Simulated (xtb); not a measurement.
xtb input (GFN1-xTB):

```bash
xtb mol.xyz --gfn 1 --opt tight --chrg 0 --uhf 0
```
mol.xyz:
```
7

C     -0.00105023    -0.00044593     0.21807837
C     -0.00682676    -0.00289863     1.41756777
C      0.00595226     0.00252732    -1.23597935
H     -0.01194066    -0.00506999     2.47946412
H      0.01516829     1.02317495    -1.62370089
H      0.88736845    -0.51296496    -1.62264162
H     -0.87904773    -0.50023658    -1.63112234
```

End of the output:

```
   center of mass at/Å    :       -0.0002705      -0.0001149       0.0561757
  moments of inertia/u·Å² :        0.3170393E+01   0.5856024E+02   0.5856024E+02
rotational constants/cm⁻¹ :        0.5317206E+01   0.2878682E+00   0.2878682E+00

 * 4 selected distances

     #   Z          #   Z                                           value/Å
     1   6 C        2   6 C                                       1.1988140 (max)
     3   6 C        5   1 H                                       1.0916342 (min)
     3   6 C        6   1 H                                       1.0916342
     3   6 C        7   1 H                                       1.0916342

 * 2 distinct bonds (by element types)

   Z      Z             #   av. dist./Å        max./Å        min./Å
   1 H    6 C           3     1.0916342     1.0916342     1.0916342
   6 C    6 C           1     1.1988140     1.1988140     1.1988140

optimized geometry written to: xtbopt.xyz

           -------------------------------------------------
          | TOTAL ENERGY               -8.424843216669 Eh   |
          | GRADIENT NORM               0.000264337076 Eh/α |
          | HOMO-LUMO GAP               7.093376027164 eV   |
           -------------------------------------------------

------------------------------------------------------------------------
------------------------------------------------------------------------
 total:
 SCF:
 ANC optimizer:
```
